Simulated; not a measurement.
# Telling isomers of CH3BF− apart by their spectra

These gas-phase data were calculated for one isomer of CH3BF− at r2SCAN-D4/def2-SVPD (harmonic, unscaled wavenumbers; equilibrium rotational constants with average atomic masses):

```
rotational constants            : 59.45, 9.039, 7.846 GHz
all wavenumbers above 1500 cm⁻¹ : 3125, 3052, 2381
```

Candidates:

(1) `[BH2-]=CF`, a singlet
(2) `C=[BH-]F`, a singlet

Which candidate do the data belong to?

Candidate (2). 1 mode lies between 2350 and 2900 cm⁻¹, one for each B–H bond, while (1) has 2.

The same quantities for all candidates:

```tsv
	rotational constants (GHz)	wavenumbers above 1500 cm⁻¹	E above the lowest, r2SCAN-D4/def2-SVPD (kcal/mol)
(1)	58.63, 9.334, 8.052	3087, 2453, 2411	43.2
(2)	59.45, 9.039, 7.846	3125, 3052, 2381	0.0
```

Harmonic stretches to hydrogen usually lie a few per cent above observed fundamentals. Each candidate is one conformer. Programs: an electronic-structure code.

Cost: 4 timed runs behind this (inputs of 6 atoms) needed 4.5 to 25 s of wall time each, on 2 threads of Arm Neoverse V2. The hosts were shared, and the program was a development build.
